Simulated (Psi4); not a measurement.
# F2Mg (SMILES [F][Mg][F]) at M06-2X/def2-QZVPD (density fitting, sweep point 6)

What is the vertical ionisation energy of F2Mg at M06-2X/def2-QZVPD (density fitting, sweep point 6)? Input form: a Python script.

The results are computed with Psi4 1.11.

**1. The structure to begin with**

F2Mg has 3 atoms, charge 0, and is taken as a singlet. As SMILES, `[F][Mg][F]`. Geometry: relaxed at PBE0-D4/def2-TZVP.

Bond lengths: F1–Mg2 1.746 Å, Mg2–F3 1.746 Å. Angles: F1–Mg2–F3 180.0°.

**2. The energy at M06-2X/def2-QZVPD (density fitting, sweep point 6)**

Input file run.py:

```python
import psi4

psi4.set_memory('1600 MB')
psi4.set_num_threads(1)
psi4.core.set_output_file('f2mg.out', False)

molecule = psi4.geometry("""
0 1
F     -1.414800     0.734800    -0.700800
Mg    -0.003600    -0.021600    -0.004400
F      1.407500    -0.778000     0.691900
symmetry c1
""")

psi4.set_options({
    'basis': 'def2-QZVPD',
    'puream': True,
    'scf_type': 'df',
    'dft_radial_points': 99,
    'dft_spherical_points': 590,
})

e, wfn = psi4.energy('m06-2x', return_wfn=True)
print('E =', round(e, 9))
for k, v in sorted(psi4.core.scalar_variables().items()):
    print(f'{k:45s} {v:18.10f}')
```

On the command line:

```console
$ python run.py
```

f2mg.out (excerpt; [...] marks lines left out):

```text
[...]
  Running in c1 symmetry.
[...]
  Nuclear repulsion =   77.741575511207913
[...]
  Multiplicity = 1
[...]
  Nalpha       = 15
  Nbeta        = 15
[...]
    Number of basis functions: 183
[...]
   @DF-RKS iter   1:  -399.73203848479596   -8.88943e-01   4.21944e-03 DIIS/ADIIS
[...]
   @DF-RKS iter   6:  -399.92445709401613   -4.19570e-07   7.64898e-07 DIIS
[...]
    Orbital Energies [Eh]
    ---------------------
    Doubly Occupied:
       1A    -47.608640     2A    -25.157242     3A    -25.157224
       4A     -3.359367     5A     -2.054877     6A     -2.054877
       7A     -2.049790     8A     -1.230858     9A     -1.224924
      10A     -0.489689    11A     -0.469154    12A     -0.456098
      13A     -0.456098    14A     -0.454345    15A     -0.454345
[...]
  @DF-RKS Final Energy:  -399.92445709401613
   => Energetics <=
    Nuclear Repulsion Energy =             77.7415755112079125
    One-Electron Energy =                -715.2299566405058613
    Two-Electron Energy =                 255.4711601876661291
    DFT Exchange-Correlation Energy =     -17.9072361523843426
    Empirical Dispersion Energy =           0.0000000000000000
    VV10 Nonlocal Energy =                  0.0000000000000000
    Total Energy =                       -399.9244570940162475
[...]
 Multipole Moments:
 ------------------------------------------------------------------------------------
     Multipole            Electronic (a.u.)      Nuclear  (a.u.)        Total (a.u.)
 ------------------------------------------------------------------------------------
 L = 1.  Multiply by 2.5417464519 to convert [e a0] to [Debye]
 Dipole X            :          0.0000477            0.0000175            0.0000651
 Dipole Y            :          0.0000571            0.0000209            0.0000779
 Dipole Z            :          0.0001587            0.0000446            0.0002033
 Magnitude           :                                                    0.0002272
[...]
```

Standard output:

```text
E = -399.924457094
CURRENT ENERGY                                   -399.9244570940
CURRENT REFERENCE ENERGY                         -399.9244570940
DD SOLVATION ENERGY                                 0.0000000000
DFT FUNCTIONAL TOTAL ENERGY                      -399.9244570940
DFT TOTAL ENERGY                                 -399.9244570940
DFT VV10 ENERGY                                     0.0000000000
DFT XC ENERGY                                     -17.9072361524
GRID ELECTRONS ALPHA                               15.0000008647
GRID ELECTRONS BETA                                15.0000008647
GRID ELECTRONS TOTAL                               30.0000017294
NUCLEAR REPULSION ENERGY                           77.7415755112
ONE-ELECTRON ENERGY                              -715.2299566405
PCM POLARIZATION ENERGY                             0.0000000000
PE ENERGY                                           0.0000000000
SCF ITERATION ENERGY                             -399.9244570940
SCF ITERATIONS                                      6.0000000000
SCF TOTAL ENERGY                                 -399.9244570940
TWO-ELECTRON ENERGY                               255.4711601877
XC GRID RADIAL POINTS                              99.0000000000
XC GRID SPHERICAL POINTS                          590.0000000000
XC GRID TOTAL POINTS                           169596.0000000000
```

Wall time 22 s (1 thread of AMD EPYC 7R43 (Zen 3), shared host); peak memory 1.1 GiB.

**3. The doublet cation**

Input file f2mg.py:

```python
import psi4

psi4.set_memory('1600 MB')
psi4.set_num_threads(1)
psi4.core.set_output_file('f2mg.out', False)

mol = psi4.geometry("""
1 2
F     -1.414800     0.734800    -0.700800
Mg    -0.003600    -0.021600    -0.004400
F      1.407500    -0.778000     0.691900
symmetry c1
""")

options = {'basis': 'def2-QZVPD', 'reference': 'uks', 'puream': True, 'scf_type': 'df', 'dft_radial_points': 99, 'dft_spherical_points': 590, 'maxiter': 150}
psi4.set_options(options)

energy_value = psi4.energy('m06-2x', molecule=mol)
print(f'm06-2x energy: {energy_value:.10f} Eh')
```

On the command line:

```console
$ python f2mg.py
```

f2mg.out (excerpt; [...] marks lines left out):

```text
[...]
  Running in c1 symmetry.
[...]
  Nuclear repulsion =   77.741575511207913
[...]
  Multiplicity = 2
[...]
  Nalpha       = 15
  Nbeta        = 14
[...]
    Number of basis functions: 183
[...]
   @DF-UKS iter   1:  -399.38163706103973   -5.38541e-01   2.04437e-03 ADIIS/DIIS
[...]
   @DF-UKS iter  10:  -399.42304797987975   -2.47495e-08   8.47039e-07 DIIS
[...]
   @S^2 Observed:                7.621081612E-01
[...]
    Orbital Energies [Eh]
    ---------------------
    Alpha Occupied:
       1A    -47.904203     2A    -25.532060     3A    -25.531887
       4A     -3.652648     5A     -2.346991     6A     -2.346696
       7A     -2.346385     8A     -1.594545     9A     -1.588716
      10A     -0.838768    11A     -0.838520    12A     -0.832176
      13A     -0.815508    14A     -0.799798    15A     -0.799394
    Alpha Virtual:
      16A     -0.277232    17A     -0.197809    18A     -0.189983
      19A     -0.118786    20A     -0.091039    21A     -0.084157
      22A     -0.083614    23A     -0.061713    24A     -0.059654
      25A     -0.055552    26A     -0.055135    27A     -0.044573
[...]
  @DF-UKS Final Energy:  -399.42304797987975
   => Energetics <=
    Nuclear Repulsion Energy =             77.7415755112079125
    One-Electron Energy =                -705.4718214775906517
    Two-Electron Energy =                 246.0168927101999543
    DFT Exchange-Correlation Energy =     -17.7096947236969626
    Empirical Dispersion Energy =           0.0000000000000000
    VV10 Nonlocal Energy =                  0.0000000000000000
    Total Energy =                       -399.4230479798797546
[...]
 Multipole Moments:
 ------------------------------------------------------------------------------------
     Multipole            Electronic (a.u.)      Nuclear  (a.u.)        Total (a.u.)
 ------------------------------------------------------------------------------------
 L = 1.  Multiply by 2.5417464519 to convert [e a0] to [Debye]
 Dipole X            :          0.0000373            0.0000175            0.0000548
 Dipole Y            :          0.0000459            0.0000209            0.0000668
 Dipole Z            :         -0.0010018            0.0000446           -0.0009572
 Magnitude           :                                                    0.0009611
[...]
```

Standard output:

```text
m06-2x energy: -399.4230479799 Eh
```

Run time: 56 s. Hardware: 1 thread of AMD EPYC 7R43 (Zen 3), shared host; peak memory 1.1 GiB.

**4. What came out**

Level: M06-2X/def2-QZVPD (density fitting, sweep point 6).

```
                                          quantity          value
                        singlet F2Mg: total energy  -399.92446 Eh
                       singlet F2Mg: dipole moment         0.00 D
                         singlet F2Mg: HOMO energy      -12.36 eV
                         singlet F2Mg: LUMO energy       -1.27 eV
                       singlet F2Mg: HOMO–LUMO gap       11.09 eV
                      doublet cation: total energy  -399.42305 Eh
doublet cation: HOMO energy (highest over α and β)      -17.46 eV
 doublet cation: LUMO energy (lowest over α and β)      -15.15 eV
                              doublet cation: ⟨S²⟩          0.762
vertical ionisation energy (to the doublet cation)      13.644 eV
```

**Reading.** Removing an electron at fixed nuclei costs 13.64 eV (315 kcal/mol). The negative HOMO energy of the first species, 12.36 eV, lies 1.28 eV below that difference.
